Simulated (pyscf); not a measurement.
A first-order saddle from PySCF, ωB97X-D3(BJ)/def2-SVP:

```xyz
7

N      0.5311     1.0325    -0.1609
Hf    -0.5599    -0.3916    -0.2803
Cl    -2.5822    -0.1656     1.2555
Cl    -0.8494    -1.2000    -2.4954
H      1.1565     1.8312    -0.1809
Cl    -0.1867    -2.0422     1.6283
H     -1.5285    -1.2279     1.7477
```
Charge 0, spin multiplicity 1.

Surface: singlet, charge 0. Lowest wavenumbers (cm⁻¹): 541i, 57, 76, 115, 163.

What reaction is this the transition state of?

HN=Hf(Cl)–Cl + hydrogen chloride (HCl) ⇌ HN=Hf(Cl)–Cl + hydrogen chloride (HCl), a four-centre exchange read from left to right: Cl–Hf, Cl–H broken and Cl–Hf, Cl–H formed. At ωB97M-D3(BJ)/def2-TZVP it lies -13.6 kcal/mol from the left side and -13.6 kcal/mol from the right (each side as separated species at their lowest minima found). On the reactant side the descent ends in an adduct with a Cl–Hf contact, 21.9 kcal/mol under the separated species and 3.4 kcal/mol under the saddle at ωB97X-D3(BJ)/def2-TZVP. On the product side the descent ends in an adduct with a Cl–Hf contact, 21.9 kcal/mol under the separated species and 3.5 kcal/mol under the saddle at ωB97X-D3(BJ)/def2-TZVP. At ωB97M-D3(BJ) the saddle lies under the separated reactants, which points to a path from their complex (located at ωB97X-D3(BJ) alone). At ωB97M-D3(BJ) the saddle lies under the separated products, which points to a path from their complex (located at ωB97X-D3(BJ) alone). What is counted as formed (Cl–Hf) is already present as a longer contact in the reactant adduct; forming that adduct is a step of its own. What is counted as broken (Cl–Hf) persists as a longer contact in the product adduct; parting that adduct is a step of its own. At ωB97X-D3(BJ) the barrier from the zero used here is -18.4 kcal/mol. One saddle was located; it need not be the lowest between these sides. Elements past Kr carry the def2 core potentials, without spin-orbit coupling.
